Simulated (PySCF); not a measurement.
A molecule has these computed properties:

```
Quantity                                                                                              Value
-----------------------------------------------------------------------------------------------  ----------
highest occupied level (HF/def2-TZVPD, PySCF; gas phase, geometry PBE0-D3(BJ)/def2-TZVP)          -12.83 eV
highest occupied level (PBE/def2-TZVPD, PySCF; gas phase, geometry PBE0-D3(BJ)/def2-TZVP)          -7.94 eV
dipole moment (HF/def2-TZVPD, PySCF; gas phase, geometry PBE0-D3(BJ)/def2-TZVP)                      0.00 D
mean static polarisability (PBE/def2-TZVPD, PySCF; gas phase, geometry PBE0-D3(BJ)/def2-TZVP)    33.8 bohr³
mean static polarisability (M06-2X/def2-TZVPD, PySCF; gas phase, geometry PBE-D3(BJ)/def2-TZVP)  33.9 bohr³
highest occupied level (M06-2X/def2-TZVPD, PySCF; gas phase, geometry PBE-D3(BJ)/def2-TZVP)       -10.92 eV
orbital gap (M06-2X/def2-TZVPD, PySCF; gas phase, geometry PBE-D3(BJ)/def2-TZVP)                    7.36 eV
highest occupied level (PBE/def2-TZVPD, PySCF; gas phase, geometry PBE-D3(BJ)/def2-TZVP)           -7.95 eV
orbital gap (HF/def2-TZVPD, PySCF; gas phase, geometry PBE0-D3(BJ)/def2-TZVP)                      12.30 eV
```

Problem. To which candidate do these values belong?
(A) C2H2Cl (SMILES [CH]=CCl, multiplicity 2)
(B) CHF2 (SMILES F[CH]F, multiplicity 2)
(C) C2H3⁺ (SMILES skeleton [CH]=C, charge +1, multiplicity 1)
(D) C3 (SMILES [C]=C=[C])

Solution. D, C3 (SMILES [C]=C=[C]). The others differ: CHF2 (SMILES F[CH]F, multiplicity 2) has mean static polarisability 16.5 bohr³ (M06-2X/def2-TZVPD, PySCF; gas phase, geometry PBE0-D3(BJ)/def2-TZVP) and mean static polarisability 18.2 bohr³ (PBE/def2-TZVPD, PySCF); C2H3⁺ (SMILES skeleton [CH]=C, charge +1, multiplicity 1) has mean static polarisability 18.4 bohr³ (PBE/def2-TZVPD, PySCF; gas phase, geometry B3LYP-D3(BJ)/def2-TZVP) and highest occupied level -19.87 eV (HF/def2-TZVPD, PySCF; gas phase, geometry B3LYP-D3(BJ)/def2-TZVP); C2H2Cl (SMILES [CH]=CCl, multiplicity 2) has mean static polarisability 41.9 bohr³ (PBE/def2-TZVPD, PySCF) and mean static polarisability 39.9 bohr³ (M06-2X/def2-TZVPD, PySCF; gas phase, geometry PBE0-D3(BJ)/def2-TZVP).
